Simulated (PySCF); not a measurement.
Several species in one continuum solvent.

Level: CAM-B3LYP/def2-SVPD in PySCF, non-relativistic, each on one gas-phase PBE0-D3(BJ)/def2-SVP geometry that isn't relaxed in the solvent. The solvent is an IEF-PCM continuum (cavity from Bondi-type radii × 1.2). The model holds no explicit solvent molecules, cavitation or dispersion.

Problem. Order them by E(solvent) − E(gas) in chloroform (ε = 4.711), most negative first (kcal/mol).
A. `[CH3:1][C:2]#[C:3][c:4]1[cH:5][cH:6][cH:7][c:8]([OH:9])[cH:10]1` with C7–C8–O9–H 180°
B. `[F:1][CH:2]([F:3])[CH2:4][C@H:5]1[CH2:6][SiH2:7]1` with F1–C2–C4–C5 66°, C2–C4–C5–C6 -159°
C. `FCl`
D. `[F:1][C@@H:2]1[CH2:3][CH2:4][SiH2:5][C@@H:6]1[F:7]` with F1–C2–C3–C4 -63°, C2–C3–C4–Si5 -31°, C3–C4–Si5–C6 4°, C4–Si5–C6–F7 146°

Solution. A (-5.3), D (-3.6), B (-2.7), C (-0.7).

```tsv
SMILES	charge	ΔE (kcal/mol)	polarisation term (kcal/mol)	HOMO shift (eV)	dipole gas (D)	dipole solvent (D)	atoms	lowest singlet, gas (eV)	lowest singlet, solvent (eV)
CC#Cc1cccc(O)c1	0	-5.3	-5.8	-0.06	1.78	2.17	18	4.84	4.81
F[C@@H]1CC[SiH2][C@@H]1F	0	-3.6	-4.1	+0.13	3.27	3.99	15	7.43	7.39
FC(F)C[C@H]1C[SiH2]1	0	-2.7	-3.0	+0.20	2.27	2.63	15	6.38	6.32
FCl	0	-0.7	-0.8	+0.07	1.03	1.21	2	3.95	3.97
```

The polarisation term is half the interaction of the solute with the induced surface charges. Singlets are vertical TDDFT energies (frozen core, non-equilibrium response), the lowest in each medium.

Cost: 8 timed runs behind this (TDDFT CAM-B3LYP/def2-SVPD; inputs of 2 to 18 atoms) took 2.2 s to 3.3 min of wall time each (median 81 s), on one thread of Arm Neoverse N1 or Intel Xeon Platinum 8581C (where recorded). Some hosts were shared, so the times are rough.
